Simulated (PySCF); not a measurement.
Donors bound to B(F)3. Gas-phase values, no solvent. One relaxed conformer stands for each flexible species; it need not be the lowest. Strings in code marks are SMILES.

Excitations are Tamm–Dancoff values on a coarser integration grid. The basis has no diffuse functions, so Rydberg states are missing or too high.

A: adduct with CH3OH
B: free base CH3OH (`OC`)
C: adduct with N(CH3)3 ([B(F)3(N(CH3)3)])
D: free base N(CH3)3 (`CN(C)C`)
E: free base O(CH3)2 (`COC`)
F: adduct with pyridine

**Question.** Rank these by T1 excitation (TDA) (lowest first), as PBE-D3(BJ)/def2-TZVP // PBE-D3(BJ)/def2-SVP (PySCF) gives it.

**Answer.** F (4.17 eV), D (5.01 eV), B (6.12 eV), E (6.23 eV), A (7.39 eV), C (7.51 eV)
